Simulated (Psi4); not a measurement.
C$_{2}$H$_{5}$O, charge -1, singlet, at the geometry of the source list (a gas-phase anion, which may not be bound at this level). Base run: Psi4 1.11 with R2SCAN/3-21G.

The Psi4 input:
```
memory 2 GB

molecule {
-1 1
C     1.12145800   -0.48206800    0.00000000
C    -0.04672300    0.47777600    0.00000000
O    -1.23680600   -0.30935500    0.00000000
H    -1.99334600    0.29984000    0.00000000
H    -0.00416600    1.12582200    0.88693300
H    -0.00416600    1.12582200   -0.88693300
H     1.08187600   -1.11892000    0.88588100
H     1.08187600   -1.11892000   -0.88588100
}

set {
  basis 3-21g
}

energy('r2scan')
print_variables()
```

The base run was repeated with changes; each row names its change, and settings that it needs were set with it.

```tsv
change	E (Eh)	core-seconds (rough)
base	-153.36937	10
functional = bhhlyp	-153.36218	6
functional = dsd-pbep86	-153.04050	6
functional = x3lyp	-153.38672	7
functional = wb97m-v	-153.38581	100
functional = wb97x-v	-153.40083	100
functional = b3lyp5	-153.36511	8
functional = cam-b3lyp	-153.37805	8
functional = wb97x	-153.41308	8
functional = revpbe	-153.40705	7
functional = m11	-153.26365	10
functional = bp86	-153.46024	6
functional = pw6b95	-153.63379	9
```

Absolute energies of different levels of theory aren't comparable as measures of quality.

A gas-phase anion may not be bound at this level; its values then depend on the basis.
